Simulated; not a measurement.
Input file:

```yaml
crystal:
  periodic: [false, false, false]
  atoms:
    - {symbol: Cl, position_ang: [-0.010565, -0.169659, 1.374044]}
    - {symbol: Si, position_ang: [-0.011398, 0.542795, -0.543167]}
    - {symbol: F, position_ang: [0.036566, -0.485817, -1.761141]}
basis:
  gaussian: {orbitals: cc-pVDZ}
magnetization: {spin_polarized: true, initial_magnetization: 2}
hamiltonian: {xc: {name: B3LYP}}
correlation: {method: ccsd, electrons: outside_noble_gas}
```

```sh
$ dft run in.yaml --threads 1 --pin off --events-out ev --progress --plain --max-ram 2393MiB
```

(1) Roughly how long does this take on 1 thread of Arm Neoverse V1, shared host, and how much host memory?

```
508 factors; integrals over basis functions are off by at most 7.0e-4 eV
mean field evaluation 1: about -23115.6175 eV, gradient 2.1e1 eV
mean field evaluation 2: about -23115.6848 eV, gradient 2.1e1 eV
mean field evaluation 4: about -23117.1331 eV, gradient 2.4e0 eV
mean field evaluation 8: about -23117.1711 eV, gradient 1.1e-1 eV
mean field evaluation 16: about -23117.1712 eV, gradient 2.2e-5 eV
mean field -23117.17124150 eV, -849.5403737438 hartree, gradient 8.1e-6 eV, S^2 2.002054; 0 other end points of the search recorded, 0 dependent functions left out
11 core orbitals not correlated: weight in the atoms' cores, before any rotation towards them, 1.000 or more for the frozen orbitals, at most 0.000 for the correlated occupied ones
reference -23071.33820168 eV, -847.8560405970 hartree; 10, 8 occupied and 29, 31 virtual orbitals, 508 factors
second order -10.72945330 eV of doubles, -0.35984709 eV of singles
cycle   1  -10.86008274 eV  change    2.2e-1 eV  update   9.0e-2
cycle   2  -11.11364472 eV  change   -2.5e-1 eV  update   3.7e-2
cycle   3  -11.17969716 eV  change   -6.6e-2 eV  update   8.6e-3
cycle   4  -11.18341804 eV  change   -3.7e-3 eV  update   2.7e-3
cycle   5  -11.18229713 eV  change    1.1e-3 eV  update   1.2e-3
cycle   6  -11.18244549 eV  change   -1.5e-4 eV  update   5.2e-4
cycle   7  -11.18247950 eV  change   -3.4e-5 eV  update   2.1e-4
cycle   8  -11.18251092 eV  change   -3.1e-5 eV  update   9.0e-5
cycle   9  -11.18253571 eV  change   -2.5e-5 eV  update   4.1e-5
cycle  10  -11.18252734 eV  change    8.4e-6 eV  update   1.8e-5
Total energy: -23082.52072902 eV, -848.2669908972 hartree
```

## Answers

(1) 2.5 s wall and 0.12 GiB.
